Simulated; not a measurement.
The structure below was handed to an optimiser as a first guess. [hydrogen peroxide]+ (intended: bonds O1–O2, O1–H3, O2–H4), torsions set: H3-O1-O2-H4 = 180 deg.

```xyz
4

O     -0.6353    -0.0037     0.3181
O      0.6353     0.0036    -0.3181
H     -1.2388    -0.0351    -0.4359
H      1.2388     0.0351     0.4359
```
Charge +1, spin multiplicity 2.

Problem. What does the optimisation end at, by frozen-core CCSD(T)/def2-TZVP, unrestricted?

Solution. After 6 energy evaluations the energy has fallen by 6.13 kcal/mol and the intended bonds are there. The end point (C2h): minimum. The set torsions now read 180°.

Final geometry:
Bonds (Å): O1–O2 1.317, O1–H3 0.998, O2–H4 0.998; angles (°): O2–O1–H3 103.7, O1–O2–H4 103.7.

At the end point <S²> of the reference = 0.77. Bonds are judged by distance (1.2 times the sum of covalent radii, 1.32 for bridging hydrogen, 1.5 where pieces are held stiffly; atoms across a flat four-ring of two O, N, S or halogen bridges, and doubly bridged s-block atoms, are not joined).
